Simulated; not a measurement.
**Smallest direct gap on the k points sampled of grey tin (α-Sn) at several levels of theory**

No measured gap is used here.

LC-ωPBE is at its own relaxed cell (32.65 Å³/atom), the other levels at the measured cell (34.06 Å³/atom).

**Question.** Put these levels in order of the smallest direct gap on the k points sampled that they give for grey tin (α-Sn), smallest first: Hartree–Fock, LC-ωPBE, PBE0, r²SCAN0.

**Answer.** PBE0 (0.38 eV), r²SCAN0 (0.54 eV), LC-ωPBE (4.24 eV), Hartree–Fock (4.93 eV)

At these levels the smallest gap is indirect and lower: Hartree–Fock 4.87 eV. Computed values are for a static lattice. Spin–orbit coupling is included only where a level's name says +SOC; with heavier elements it mostly lowers gaps and can invert bands.  Values are at the measured cell; LC-ωPBE at the level's own relaxed cell. Cutoffs differ between the levels. The program's density-functional and Hartree–Fock values are scalar-relativistic unless marked +SOC, with PAW data made under PBE.
